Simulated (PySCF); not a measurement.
All of these have the formula C3H5NO. Computed, not measured: TDDFT CAM-B3LYP/def2-SVPD, vertical, gas phase, core orbitals frozen in the response (PySCF 2.14.0, density-fitted response routines). Geometries: PBE0-D3(BJ)/def2-SVP; one conformer of each isolated species. Triplets are in the Tamm–Dancoff approximation.

A. lactonitrile (`C[C@H](O)C#N`)
B. acrylamide (`C=CC(N)=O`)
C. N-vinylformamide (`C=CNC=O`)
D. 2-oxazoline (`C1=NCCO1`)

Lowest singlet levels (six at most, fewer where fewer were computed) with oscillator strengths:

1. 7.40 eV (f 0.003); 7.54 eV (f 0.015); 7.95 eV (f 0.009); 8.06 eV (f 0.001); 8.63 eV (f 0.007); 8.80 eV (f 0.013); T1 6.20 eV
2. 5.43 eV (f 0.001); 5.98 eV (f 0.529); 6.20 eV (f 0.002); 7.00 eV (f 0.039); 7.49 eV (f 0.018); 7.51 eV (f 0.000); T1 3.82 eV
3. 4.85 eV (f 0.000); 6.29 eV (f 0.043); 6.69 eV (f 0.416); 7.27 eV (f 0.012); 7.46 eV (f 0.050); 7.69 eV (f 0.019); T1 3.90 eV
4. 6.53 eV (f 0.006); 6.87 eV (f 0.027); 6.89 eV (f 0.089); 7.84 eV (f 0.001); 7.87 eV (f 0.036); 8.07 eV (f 0.002); T1 4.69 eV

Question: Which spectrum belongs to which structure?

Answer: 1 = A, 2 = C, 3 = B, 4 = D.
- A: S1 at 7.40 eV, HOMO→LUMO (22%), HOMO-1→LUMO+1 (19%), HOMO-1→LUMO (17%); Löwdin shares by element: HOMO oxygen 58%, carbon 18% or more, nitrogen 10%; LUMO carbon 28% or more, oxygen 20%, hydrogen 13% or more (atoms not listed hold the other 39%); HOMO -10.59 and LUMO 0.65 eV.
- B: S1 at 4.85 eV, HOMO→LUMO (93%); Löwdin shares by element: HOMO oxygen 70%, carbon 19% or more, nitrogen 6%; LUMO carbon 68%, oxygen 10% (atoms not listed hold the other 21%); HOMO -9.05 and LUMO -0.05 eV.
- C: S1 at 5.43 eV, HOMO-1→LUMO (82%), HOMO-1→LUMO+4 (16%); Löwdin shares by element: HOMO carbon 53% or more, nitrogen 24%, oxygen 10%; LUMO carbon 61%, oxygen 16% (atoms not listed hold the other 23%); HOMO -8.24 and LUMO 0.47 eV; point group Cs, 1 of its 6 listed states under f = 0.0005.
- D: S1 at 6.53 eV, HOMO-1→LUMO+1 (93%); Löwdin shares by element: HOMO nitrogen 31%, oxygen 29%, carbon 22% or more (atoms not listed hold the other 19%); LUMO carbon 53%, hydrogen 10% or more (atoms not listed hold the other 37%); HOMO -8.70 and LUMO 1.28 eV.

Cost: 4 timed runs behind this (TDDFT CAM-B3LYP/def2-SVPD; inputs of 10 atoms) took 24 s to 1.8 min of wall time each, on one thread of Arm Neoverse V1 or Arm Neoverse V2. The hosts were shared, so the times are rough.
